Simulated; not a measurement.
Input for the program: U-CCSD(T)/aug-cc-pVDZ on LiF, a point of a bond scan (R = 4.216 Å).

Input:
```yaml
crystal:
  periodic: [false, false, false]
  atoms:
    - {symbol: Li, position_ang: [-0.00000000, -0.00000000, -1.17123669]}
    - {symbol: F, position_ang: [0.00000000, 0.00000000, 3.04521539]}
basis:
  gaussian:
    orbitals: aug-cc-pVDZ
correlation: {method: ccsd_t, electrons: outside_noble_gas}
scf: {omitted_lower_state_checks: [cluster_reference]}
magnetization: {spin_polarized: true, initial_magnetization: 0}
```

Output:

```
Functional definition: HF
[...]
these checks for a lower state are left out or cut short: cluster_reference
integrals: 0.02 GiB planned
407 factors; integrals over basis functions are off by at most 5.2e-4 eV
mean field: 0.07 GiB planned
mean field evaluation 1: about -2903.0436 eV, gradient 2.8e1 eV
mean field evaluation 2: about -2903.0436 eV, gradient 2.8e1 eV
mean field evaluation 4: about -2905.9270 eV, gradient 1.0e0 eV
mean field evaluation 8: about -2905.9400 eV, gradient 1.5e-2 eV
mean field evaluation 16: about -2906.5264 eV, gradient 3.4e-1 eV
mean field evaluation 32: about -2904.7237 eV, gradient 4.6e0 eV
mean field evaluation 64: about -2906.5523 eV, gradient 2.6e-5 eV
mean field evaluation 96: about -2906.5350 eV, gradient 2.2e-1 eV
mean field evaluation 128: about -2906.5258 eV, gradient 4.0e-1 eV
mean field evaluation 160: about -2906.5319 eV, gradient 4.2e-6 eV
mean field -2906.55234634 eV, -106.8138285960 hartree, gradient 3.2e-6 eV, S^2 0.993706; 11 other end points of the search recorded, 0 dependent functions left out
2 core orbitals not correlated
reference -2906.55234634 eV, -106.8138285960 hartree; 4, 4 occupied and 40, 40 virtual orbitals, 407 factors
second order -4.24412731 eV of doubles, -0.00000000 eV of singles
coupled cluster: 0.10 GiB planned
cycle   1  -4.47748271 eV  change   -2.3e-1 eV  update   5.8e-2
cycle   2  -4.58697229 eV  change   -1.1e-1 eV  update   3.0e-2
cycle   3  -4.54967115 eV  change    3.7e-2 eV  update   4.6e-2
cycle   4  -4.50819786 eV  change    4.1e-2 eV  update   4.4e-2
cycle   5  -4.49741383 eV  change    1.1e-2 eV  update   2.8e-2
cycle   6  -4.48026994 eV  change    1.7e-2 eV  update   1.0e-2
cycle   7  -4.47846826 eV  change    1.8e-3 eV  update   3.1e-3
cycle   8  -4.47860546 eV  change   -1.4e-4 eV  update   1.4e-3
cycle   9  -4.47919044 eV  change   -5.8e-4 eV  update   8.6e-4
cycle  10  -4.47857349 eV  change    6.2e-4 eV  update   7.4e-4
cycle  11  -4.47851545 eV  change    5.8e-5 eV  update   5.2e-4
cycle  12  -4.47850269 eV  change    1.3e-5 eV  update   3.8e-4
cycle  13  -4.47881382 eV  change   -3.1e-4 eV  update   2.9e-4
cycle  14  -4.47891127 eV  change   -9.7e-5 eV  update   2.1e-4
cycle  15  -4.47894784 eV  change   -3.7e-5 eV  update   1.5e-4
cycle  16  -4.47898246 eV  change   -3.5e-5 eV  update   1.2e-4
cycle  17  -4.47893932 eV  change    4.3e-5 eV  update   8.5e-5
cycle  18  -4.47891338 eV  change    2.6e-5 eV  update   4.9e-5
cycle  19  -4.47890783 eV  change    5.5e-6 eV  update   2.4e-5
cycle  20  -4.47890161 eV  change    6.2e-6 eV  update   1.7e-5
cycle  21  -4.47890563 eV  change   -4.0e-6 eV  update   1.3e-5
cycle  22  -4.47891013 eV  change   -4.5e-6 eV  update   8.4e-6
coupled cluster: 0.10 GiB planned
perturbative correction -0.05964297 eV, -0.0021918386 hartree
WARN: the results are in doubt because among natural orbitals the method converges to other amplitudes
Total energy: -2911.09089944 eV, -106.9806173461 hartree
In doubt: among natural orbitals the method converges to other amplitudes
Checks for a lower state left out: cluster_reference
```

Self-consistency was reached. Its determinant has ⟨S²⟩ = 0.99, a mixture of spin states.

Warnings raised: other amplitudes.

Cost: around 4 core-seconds (rough).
